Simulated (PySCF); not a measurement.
Isomers of C6H6N2O2, one GFN2-xTB conformer each. Single-point energies are computed at PBE0/pcSseg-1 (PySCF, gas phase, no added dispersion term), electronic only.

Task: Rank them by PBE0/pcSseg-1 energy, lowest first (kcal/mol).
A. nitroaniline, `Nc1ccc([N+](=O)[O-])cc1`
B. `[CH3:1][O:2][c:3]1[cH:4][n:5][n:6][cH:7][c:8]1[CH:9]=[O:10]` with C1–O2–C3–C4 0°, C7–C8–C9–O10 0°
C. `[CH3:1][O:2][C@H:3]([C:4]#[N:5])[c:6]1[cH:7][n:8][o:9][cH:10]1` with C1–O2–C3–C4 -66°, O2–C3–C6–C7 57°

Result: B (0.0), A (5.0), C (22.6).

As drawn, the lowest has a C=O bond and an N–N linkage, which the highest lacks; the highest has a C≡N group and an N–O linkage, which the lowest lacks. GFN2-xTB itself gives, in the same order: 0.0, 22.1, 25.0. Both levels put the same isomer lowest; measured from each level's own lowest isomer, the values differ by up to 17.1 kcal/mol (Nc1ccc([N+](=O)[O-])cc1: 22.1 against 5.0).

Task: Which frontier levels, dipoles and rotational constants go with these structures?

Result: 
```tsv
SMILES	HOMO (eV, PBE0/pcSseg-1)	LUMO (eV)	dipole (D)	A, B, C (MHz)
COc1cnncc1C=O	-6.91	-2.60	5.89	1727, 1354, 762.8
Nc1ccc([N+](=O)[O-])cc1	-6.69	-1.99	7.62	3974, 839.0, 692.9
CO[C@H](C#N)c1cnoc1	-8.25	-0.92	4.38	2569, 878.4, 772.5
```

Run times: 3 timed runs behind this (PBE0/pcSseg-1 NMR shielding; inputs of 16 atoms) needed 32 to 56 s of wall time each, on one thread of Arm Neoverse V1 or Intel Xeon Platinum 8259CL (where recorded). Some hosts were shared with other jobs, which can slow a run.
